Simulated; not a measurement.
# 1T (CdI2-type) PbI2: smallest direct gap on the k points sampled by level of theory

No measured value is used here.

```tsv
level (code)	value (eV)
LDA	2.04
LDA+SOC	1.28
PBE	2.22
PBE+SOC	1.43
PBEsol	2.12
RPBE	2.35
HSE06	2.92
HSE06+SOC	2.05
LC-ωPBE	7.23
PBE0+SOC	2.66
G0W0@HSE06	3.57 ± 0.008
G0W0@PBEsol	3.20 ± 0.003
```

Computed values are for a static lattice. Levels without +SOC have no spin–orbit coupling; where heavier elements are present it shifts gaps, mostly down, and can invert bands.  A ± on a computed value is a rough bar: the spread of its extrapolation, a floor set from checks against published values, or a statistical error. G0W0@HSE06, G0W0@PBEsol: filled d or f shells below the valence bands can shift G0W0 gaps through exchange with them, which wasn't tested here. G0W0@HSE06: GW on a hybrid start was not checked against another program. Values are at the measured cell. Cutoffs and k meshes differ between the levels. The program's density-functional and Hartree–Fock values are scalar-relativistic unless marked +SOC, with PAW data made under PBE.

The program is a quantum-chemistry and plane-wave code.
